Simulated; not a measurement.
Debugging a single point in a Gaussian basis of C5H8S, SMILES CC#CCSC (the DFT code, driven from Python).

The script reads `c5h8s.xyz`:
```text
14

C     3.31640   -0.51430   -0.78310
C     1.90310   -0.19510   -0.58130
C     0.73830    0.06760   -0.41460
C    -0.67510    0.38680   -0.21290
S    -1.29170   -0.51240    1.24550
C    -2.98350    0.14820    1.11950
H     3.41040   -1.55110   -1.16650
H     3.85690   -0.42660    0.18180
H     3.75420    0.19260   -1.51760
H    -1.24620    0.08380   -1.11520
H    -0.77960    1.48080   -0.05660
H    -3.43630   -0.14420    0.14920
H    -2.96910    1.25440    1.20910
H    -3.59780   -0.27050    1.94280
```

`energy.py`
```python
import dft

mol = dft.Crystal.molecule_from_extxyz("c5h8s.xyz")

setup = mol.calculation().basis("def2-SVP").functional("pbe0")
rep = setup.session().plan(threads=1).execute().report

print(f"E = {rep['free_energy_ev']:.6f} eV = {rep['free_energy_ev'] / 27.211386246:.7f} Ha")
print("converged:", rep["converged"], " doubts:", rep["published_state_doubts"] or "none")

state = rep["mean_field"]["state"]
print(f"mean field: {state['energy']['hartree']:.7f} Ha, <S^2> = {abs(state['spin_squared']):.4f}, stability: {state.get('stability', {}).get('kind')}")
```

```console
$ python energy.py
Traceback (most recent call last):
  File "energy.py", line 5, in <module>
    setup = mol.calculation().basis("def2-SVP").functional("pbe0")
            ~~~~~~~~~~~~~~~~~~~~~~~^^^^^^^^^^^^
  ...
dft.errors.InputError: .basis: cutoff (an energy: a number in eV, or e.g. 30 * az.Ry) is a number, got 'def2-SVP'
```
(Library frames cut from the traceback.)

What is wrong, and how is it mended?

The fault: the basis name must go under gaussian=. Mended:

```diff
--- before
+++ after
@@ -4,3 +4,7 @@
 
-setup = mol.calculation().basis("def2-SVP").functional("pbe0")
+setup = (
+    mol.calculation()
+    .basis(gaussian="def2-SVP")
+    .functional("pbe0")
+)
 rep = setup.session().plan(threads=1).execute().report
```

The mended script runs so:

Output of `python energy.py`:
```text
E = -16131.499088 eV = -592.8216572 Ha
converged: True  doubts: none
mean field: -592.8216572 Ha, <S^2> = 0.0000, stability: minimum
```

Reading the output:
- Total energies depend on the basis set; only differences at equal settings carry meaning.
- The geometry is a force-field or estimated start, not a minimum of this method, and the basis set is short of its limit.
- Finished in 4.7 s on 1 thread of Arm Neoverse V2 (shared host), peak memory 0.31 GiB.

(Lines on the test bed's own set-up are left out of the output.)
